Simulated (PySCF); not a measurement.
One molecule, many functionals

Compound: 1-chloro-3-methyl-1-butene, C5H9Cl.
Cartesian coordinates in Å at the PBE0-D3(BJ)/def2-SVP level; atoms count from 1:
```xyz
15
C5H9Cl angstrom
C     -0.2122    1.2169   -0.9386
C      0.1974    0.1941    0.1209
C     -0.8997   -0.8479    0.3386
C      1.4891   -0.4706   -0.2577
C      2.6056   -0.3883    0.4635
Cl     4.0883   -1.1578    0.0195
H      0.5610    1.9883   -1.0701
H     -0.3699    0.7291   -1.9147
H     -1.1533    1.7161   -0.6598
H      0.3580    0.7300    1.0732
H     -0.6212   -1.5637    1.1261
H     -1.0864   -1.4200   -0.5852
H     -1.8466   -0.3667    0.6295
H      1.4986   -1.0545   -1.1864
H      2.6727    0.1745    1.3988
```

Linear-response calculations in the def2-SVPD basis (PySCF; singlets by full response, triplets Tamm–Dancoff, core orbitals frozen in the response; HF means time-dependent Hartree–Fock). 'Strongest' is the level of largest summed f among the singlets computed (10 roots, of which the last may lack a degenerate partner); it can jump between rows when another state enters that window. S1 is the lowest singlet of each run and needn't be the same state throughout; f(S1) is that of one state. Geometry: PBE0-D3(BJ)/def2-SVP, one conformer, isolated molecule.

| functional | kind | S1 (eV) | f(S1) | strongest (eV) | T1 (eV) | HOMO (eV) | gap (eV) | ionisation energy, ΔSCF (eV) |
| --- | --- | --- | --- | --- | --- | --- | --- | --- |
| LDA | LDA | 6.06 | 0.009 | 6.10 | 4.32 | -6.19 | 4.90 | 9.22 |
| PBE | GGA | 6.02 | 0.009 | 6.15 | 4.13 | -6.04 | 4.97 | 9.02 |
| B3LYP | global hybrid, 20% exact exchange | 6.36 | 0.005 | 6.45 | 4.14 | -6.96 | 6.65 | 9.19 |
| PBE0 | global hybrid, 25% exact exchange | 6.55 | 0.004 | 6.59 | 4.08 | -7.18 | 7.11 | 9.20 |
| BHandHLYP | global hybrid, 50% exact exchange | 6.79 | 0.003 | 6.83 | 4.04 | -8.18 | 9.18 | 9.18 |
| CAM-B3LYP | range-separated hybrid | 6.68 | 0.020 | 6.68 | 4.12 | -8.49 | 9.53 | 9.32 |
| wB97X-D | range-separated hybrid | 6.72 | 0.424 | 6.72 | 4.24 | -9.01 | 10.73 | 9.28 |
| HF | Hartree–Fock | 7.14 | 0.551 | 7.14 | 3.60 | -9.69 | 12.38 | not settled |

Question: What does LC-wPBE (range-separated hybrid) give?

Answer: S1 (eV) 6.94, f(S1) 0.455, strongest (eV) 6.94, T1 (eV) 4.02, HOMO (eV) -9.86, gap (eV) 12.06, ionisation energy, ΔSCF (eV) 9.46. S1 runs from 6.02 eV (PBE) to 7.14 eV (HF), a spread of 1.12 eV, while the orbital gap spreads over 7.5 eV. Along PBE (0%), B3LYP (20%), PBE0 (25%), BHandHLYP (50%), HF (100%) S1 rises with the share of exact exchange. −ε(HOMO) comes closest to its own ΔSCF ionisation energy with wB97X-D (-0.27 eV) and misses most with LDA (-3.03 eV). 'Not settled' means that the ion's SCF failed to converge or may have ended in another state than the lowest.

Time and hardware: 9 timed runs behind this (inputs of 15 atoms) took 20 to 87 s of wall time each (median 64 s), on one thread (processor not recorded). For example: TDDFT HF/def2-SVPD, 20 s; TDDFT CAM-B3LYP/def2-SVPD, 58 s; TDDFT BHandHLYP/def2-SVPD, 62 s; TDDFT B3LYP/def2-SVPD, 64 s; TDDFT LC-wPBE/def2-SVPD, 78 s; TDDFT PBE/def2-SVPD, 87 s. Each time covers all that its run computed.
